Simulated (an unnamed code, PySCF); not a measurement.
Atomisation energy: 9 cases among radicals of organics with oxygen, in kcal/mol, species as SMILES. Conventions: frozen cores in correlated levels; dispersion terms only where a functional's name holds one; spin-orbit terms left out; LANL2DZ all-electron up to Ne; non-relativistic; open shells spin-unrestricted; atomisation electronic, to ground-state atoms. CBS(X,Y): correlation extrapolated as X^-3; Hartree-Fock from the larger set. The bracket is a focal-point correction in the basis named. Ab initio and DFT rows: single points at B3LYP-D3(BJ) geometries (unnamed code).

Coupled cluster (unnamed code) is a level with limits of its own, used here on species with T1 under 0.025 (0.045 for open shells) and stable references: (a) RI-MP2/CBS(cc-pVTZ,cc-pVQZ)+[CCSD(T)-MP2]/cc-pVDZ; (b) RI-MP2/CBS(cc-pVTZ,cc-pVQZ)+[CCSD(T)-MP2]/cc-pVTZ; (c) CCSD(T)/CBS(aug-cc-pVTZ,aug-cc-pVQZ); (d) CCSD(T)/CBS(cc-pVTZ,cc-pVQZ).

```
species       atoms  coupled cluster  difference of BP86/def2-SVP (PySCF)  difference of B3LYP/STO-3G (unnamed code)  difference of B3LYP/LANL2DZ (unnamed code)  difference of B3LYP-D3(BJ)/def2-TZVPD (unnamed code + dftd3)  difference of PBE0/def2-TZVPD (unnamed code)
------------  -----  ---------------  -----------------------------------  -----------------------------------  ------------------------------------  ------------------------------------------------------  --------------------------------------
[CH]=O (CHO)      3        278.1 (c)                                 20.2                                  3.1                                 -31.7                                                     2.6                                     2.1
C[C]=O            6        580.6 (b)                                 30.2                                 60.9                                 -36.3                                                     3.9                                     5.0
[C](=O)OC         7        679.0 (b)                                 41.0                                 50.3                                 -59.0                                                     2.7                                     4.2
O([CH2])C=O       7        677.3 (b)                                 42.4                                 40.8                                 -56.4                                                     3.4                                     5.3
[CH2]CO           8        700.0 (b)                                 23.7                                 88.0                                 -32.5                                                     1.2                                     1.2
CO[CH2]           8        694.5 (b)                                 28.9                                111.4                                 -29.6                                                     3.5                                     2.1
CC([CH2])O       11        999.2 (a)                                 30.8                                142.4                                 -41.7                                                    -0.6                                     0.4
[CH2]COC         11        986.7 (a)                                 34.2                                159.4                                 -40.0                                                     1.3                                     1.5
C(C[O])(C)C      14       1286.1 (d)                                 47.0                                233.5                                 -38.6                                                     5.8                                     7.2
```

```tsv
level	cases	mean signed difference	mean absolute difference	median absolute difference	largest absolute difference
BP86/def2-SVP (PySCF)	9	33.16	33.16	30.80	47.0
B3LYP/STO-3G (unnamed code)	9	98.87	98.87	88.00	233.5
B3LYP/LANL2DZ (unnamed code)	9	-40.64	40.64	38.60	59.0
B3LYP-D3(BJ)/def2-TZVPD (unnamed code + dftd3)	9	2.64	2.78	2.70	5.8
PBE0/def2-TZVPD (unnamed code)	9	3.22	3.22	2.10	7.2
```

BP86/def2-SVP lies above in 9 of 9 cases and within 2 kcal/mol in 0; mean signed difference 33.16 kcal/mol, mean absolute 33.16 kcal/mol (31.07 over the 6 cases of up to 8 atoms, 37.33 over the larger). These figures hold for the species listed.

How the rows were picked: cases drawn at random among the computed members of the class with clean coupled-cluster diagnostics. The batch they came from held 30 cases of this property in the class: 0 with a tabulated value, 24 with clean coupled cluster alone, 6 with neither, which enter no statistics. The levels are drawn from those run on every case listed, the commonest habits more often. No case is left out for the size of its miss. Left out are saddle points of the reference geometry, anions that the best level run finds unbound, excited spin states, species near biochemistry, 298 K rows of species without real B3LYP wavenumbers, cases with under five habitual levels, runs that failed or that the program found above a lower state of the same kind, table entries that another table contradicts, and a share of species set aside by lot.
